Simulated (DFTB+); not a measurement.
# [C4H9]+ (SMILES C[C+](C)C) at DFTB1

What is the energy change on altering one bond length of [C4H9]+ at DFTB1? 

The results are computed with DFTB+ 25.1.

2 further runs of the same task are left out: 1 that didn't finish, 1 set aside as unsound or not needed.

## (1) Starting point

The species is [C4H9]+ (13 atoms), meant as a singlet with charge +1. SMILES: `C[C+](C)C`. The shape is that of a PBE0-D4/def2-TZVP optimisation.

Bond lengths: C1–C2 1.450 Å, C2–C3 1.451 Å, C2–C4 1.453 Å, C1–H5 1.089 Å, C1–H6 1.093 Å, C1–H7 1.109 Å, C3–H8 1.108 Å, C3–H9 1.088 Å, C3–H10 1.093 Å, C4–H11 1.087 Å, C4–H12 1.105 Å, C4–H13 1.096 Å. Some angles: C1–C2–C3 119.9°, C1–C2–C4 119.7°, C3–C2–C4 120.3°, C2–C1–H5 114.5°, C2–C1–H6 112.6°, C2–C1–H7 103.6°, C2–C3–H8 104.5°, C2–C3–H9 114.3°, C2–C3–H10 112.1°, C2–C4–H11 114.7°.

## (2) Energy and gradient at DFTB1

dftb_in.hsd reads:

```
Geometry = {
  TypeNames = {
    "C" "H"
  }
  TypesAndCoordinates [Angstrom] = {
    1 -0.620500 1.253000 -0.371000
    1 0.017500 0.002700 -0.005700
    1 0.912200 -0.047500 1.135800
    1 -0.260900 -1.198800 -0.773400
    2 -1.475700 1.146000 -1.036200
    2 -0.828900 1.887100 0.494400
    2 0.169900 1.795500 -0.928200
    2 0.333400 -0.574100 1.919900
    2 1.194100 0.927700 1.528100
    2 1.773800 -0.696100 0.955500
    2 0.404900 -2.033600 -0.568700
    2 -1.294200 -1.486800 -0.506500
    2 -0.325800 -0.975100 -1.844100
  }
}

Hamiltonian = DFTB {
  SCC = No
  SlaterKosterFiles = Type2FileNames {
    Prefix = "slakos/"
    Separator = ""
    Suffix = ".spl"
    LowerCaseTypeName = Yes
  }
  MaxAngularMomentum = {
    C = "p"
    H = "s"
  }
  Charge = 1
  Filling = Fermi {
    Temperature [K] = 300
  }
}

Analysis = {
  PrintForces = Yes
}

Options = {
  WriteResultsTag = Yes
}

InputVersion = 25.1
```

Run with:

```bash
$ dftb+ > run.log
```

What it wrote:

```text
|  DFTB+ development version (commit: a23bfb2)

Reading input file 'dftb_in.hsd'
Parser version: 14

--------------------------------------------------------------------------------
Reading SK-files:
./slakos/cc.spl
./slakos/ch.spl
./slakos/hh.spl
Done.

Processed input in HSD format written to 'dftb_pin.hsd'

Starting initialization...
--------------------------------------------------------------------------------
WARNING!
-> Dipole printed for a charged system : origin dependent quantity
OpenMP threads:              1
Chosen random seed:          294915525
Current stacksize:           unlimited
Mode:                        Static calculation
Self consistent charges:     No
Spin polarisation:           No
Nr. of up electrons:            12.000000
Nr. of down electrons:          12.000000
Periodic boundaries:         No
Electronic solver:           Relatively robust
Electronic temperature:              0.950045E-03 H      0.258520E-01 eV
Included shells:             C:  s, p
                             H:  s
Extra options:
                             Mulliken analysis
                             Force calculation
Force type                   original

--------------------------------------------------------------------------------

***  Geometry step: 0

Total Energy:                      -10.0651919326 H         -273.8878 eV
Extrapolated to 0K:                -10.0651919326 H         -273.8878 eV
Total Mermin free energy:          -10.0651919326 H         -273.8878 eV
Force related energy:              -10.0651919326 H         -273.8878 eV

--------------------------------------------------------------------------------
--------------------------------------------------------------------------------
--------------------------------------------------------------------------------
Missing                                +       0.00 (100.0%)       0.00 (100.0%)
Total                                  =       0.00 (100.0%)       0.00 (100.0%)
--------------------------------------------------------------------------------
```

detailed.out:

```text
Fermi distribution function

 Total charge:     1.00000000

 Atomic gross charges (e)
 Atom           Charge
    1      -0.20056660
    2       0.53819484
    3      -0.20182837
    4      -0.20314848
    5       0.09749687
    6       0.11057482
    7       0.14880679
    8       0.14712130
    9       0.09594363
   10       0.11332749
   11       0.09388538
   12       0.14216186
   13       0.11803048

Nr. of electrons (up):     24.00000000
Atom populations (up)
 Atom       Population
    1       4.20056660
    2       3.46180516
    3       4.20182837
    4       4.20314848
    5       0.90250313
    6       0.88942518
    7       0.85119321
    8       0.85287870
    9       0.90405637
   10       0.88667251
   11       0.90611462
   12       0.85783814
   13       0.88196952

l-shell populations (up)
 Atom Sh.   l       Population
    1   1   0       1.25431863
[... 46 lines left out ...]
Band energy:                       -10.2148428097 H         -277.9600 eV
[... 5 lines left out ...]
Energy H0:                         -10.2148428097 H         -277.9600 eV
Total Electronic energy:           -10.2148428097 H         -277.9600 eV
Repulsive energy:                    0.1496508771 H            4.0722 eV
Total energy:                      -10.0651919326 H         -273.8878 eV
Extrapolated to 0:                 -10.0651919326 H         -273.8878 eV
Total Mermin free energy:          -10.0651919326 H         -273.8878 eV
Force related energy:              -10.0651919326 H         -273.8878 eV

Non-constrained calculation

Non-SCC calculation

Total Forces
    1      0.010406571424      0.004636236673     -0.002447176643
    2      0.001072769781     -0.000115136386     -0.000354054174
    3     -0.006285394480     -0.008764382842      0.004504536656
[... 9 lines of this table left out ...]
   13      0.003039204902     -0.000180550789     -0.001639045035

Maximal derivative component:        0.104276E-01 au

Warning: dipole moment is not defined absolutely!
Dipole moment:   -0.05154210   -0.00166604    0.01707709 au
Dipole moment:   -0.13100697   -0.00423465    0.04340563 Debye
```

Wall time 0.06 s (1 thread of Intel Xeon Platinum 8375C at 2.90GHz (Ice Lake), shared host).

## (3) The distorted shape, same level

input.xyz reads:

```xyz
13

C     -0.157442     1.674296    -0.998304
C      0.480558     0.423996    -0.633004
C      1.375258     0.373796     0.508496
C      0.202158    -0.777504    -1.400704
H     -1.012642     1.567296    -1.663504
H     -0.365842     2.308396    -0.132904
H      0.632958     2.216796    -1.555504
H      0.333400    -0.574100     1.919900
H      1.657158     1.348996     0.900796
H      2.236858    -0.274804     0.328196
H      0.867958    -1.612304    -1.196004
H     -0.831142    -1.065504    -1.133804
H      0.137258    -0.553804    -2.471404
```

dftb_in.hsd reads:

```
Geometry = xyzFormat {
  <<< "input.xyz"
}
Hamiltonian = DFTB {
  SCC = No
  SlaterKosterFiles = Type2FileNames {
    Prefix = "slakos/"
    Separator = ""
    Suffix = ".spl"
    LowerCaseTypeName = Yes
  }
  MaxAngularMomentum = {
    C = "p"
    H = "s"
  }
  Charge = 1
  Filling = Fermi {
    Temperature [K] = 300
  }
}
Analysis = {
  PrintForces = Yes
}
Options = {
  WriteResultsTag = Yes
}
ParserOptions = {
  ParserVersion = 14
}
```

Run with:

```bash
$ dftb+ > dftb.out
```

What it wrote:

```text
|  DFTB+ development version (commit: a23bfb2)

Reading input file 'dftb_in.hsd'
Parser version: 14

--------------------------------------------------------------------------------
Reading SK-files:
./slakos/cc.spl
./slakos/ch.spl
./slakos/hh.spl
Done.

Processed input in HSD format written to 'dftb_pin.hsd'

Starting initialization...
--------------------------------------------------------------------------------
WARNING!
-> Dipole printed for a charged system : origin dependent quantity
OpenMP threads:              1
Chosen random seed:          294915594
Current stacksize:           unlimited
Mode:                        Static calculation
Self consistent charges:     No
Spin polarisation:           No
Nr. of up electrons:            12.000000
Nr. of down electrons:          12.000000
Periodic boundaries:         No
Electronic solver:           Relatively robust
Electronic temperature:              0.950045E-03 H      0.258520E-01 eV
Included shells:             C:  s, p
                             H:  s
Extra options:
                             Mulliken analysis
                             Force calculation
Force type                   original

--------------------------------------------------------------------------------

***  Geometry step: 0

Total Energy:                       -9.9389603261 H         -270.4529 eV
Extrapolated to 0K:                 -9.9389603261 H         -270.4529 eV
Total Mermin free energy:           -9.9389603261 H         -270.4529 eV
Force related energy:               -9.9389603261 H         -270.4529 eV

--------------------------------------------------------------------------------
--------------------------------------------------------------------------------
--------------------------------------------------------------------------------
Missing                                +       0.00 (100.0%)       0.00 (100.0%)
Total                                  =       0.00 (100.0%)       0.00 (100.0%)
--------------------------------------------------------------------------------
```

detailed.out:

```text
Fermi distribution function

 Total charge:     1.00000000

 Atomic gross charges (e)
 Atom           Charge
    1      -0.19417442
    2       0.47767511
    3      -0.11212000
    4      -0.20048459
    5       0.10036344
    6       0.10907945
    7       0.14743948
    8       0.08389918
    9       0.11355239
   10       0.12344967
   11       0.09459057
   12       0.14171995
   13       0.11500977

Nr. of electrons (up):     24.00000000
Atom populations (up)
 Atom       Population
    1       4.19417442
    2       3.52232489
    3       4.11212000
    4       4.20048459
    5       0.89963656
    6       0.89092055
    7       0.85256052
    8       0.91610082
    9       0.88644761
   10       0.87655033
   11       0.90540943
   12       0.85828005
   13       0.88499023

l-shell populations (up)
 Atom Sh.   l       Population
    1   1   0       1.25403808
[... 46 lines left out ...]
Band energy:                       -10.0881764064 H         -274.5132 eV
[... 5 lines left out ...]
Energy H0:                         -10.0881764064 H         -274.5132 eV
Total Electronic energy:           -10.0881764064 H         -274.5132 eV
Repulsive energy:                    0.1492160803 H            4.0604 eV
Total energy:                       -9.9389603261 H         -270.4529 eV
Extrapolated to 0:                  -9.9389603261 H         -270.4529 eV
Total Mermin free energy:           -9.9389603261 H         -270.4529 eV
Force related energy:               -9.9389603261 H         -270.4529 eV

Non-constrained calculation

Non-SCC calculation

Total Forces
    1      0.011376933122      0.007042125132     -0.001535889467
    2      0.003682163769     -0.009134446825      0.025080294048
    3     -0.034834857966     -0.023448402756      0.013436176883
[... 9 lines of this table left out ...]
   13      0.003024687430     -0.000449294935     -0.001892213166

Maximal derivative component:        0.506200E-01 au

Warning: dipole moment is not defined absolutely!
Dipole moment:    0.92514578    0.81489035   -1.03874581 au
Dipole moment:    2.35148620    2.07124485   -2.64022870 Debye
```

It took 0.04 s on 1 thread of Intel Xeon Platinum 8375C at 2.90GHz (Ice Lake), shared host.

## (4) Results

Level: DFTB1.

| quantity | value |
| --- | --- |
| first shape: total energy | -10.06519 Eh |
| first shape: HOMO energy | -8.60 eV |
| first shape: LUMO energy | -3.69 eV |
| first shape: HOMO–LUMO gap | 4.91 eV |
| first shape: largest force on an atom | 0.601 eV/Å |
| distorted shape: total energy | -9.93896 Eh |
| distorted shape: HOMO energy | -7.78 eV |
| distorted shape: LUMO energy | -5.13 eV |
| distorted shape: HOMO–LUMO gap | 2.65 eV |
| distorted shape: largest force on an atom | 3.601 eV/Å |
| energy change with the C3–H8 bond stretched from 1.108 to 1.994 Å | 3.435 eV |

What this shows: With the C3–H8 bond stretched from 1.108 to 1.994 Å the energy rises by 3.43 eV (331 kJ/mol). The first shape isn't relaxed at this level, so the change isn't measured from a minimum. The largest force (first shape) is 0.60 eV/Å: the shape isn't a stationary point for this species at this level.
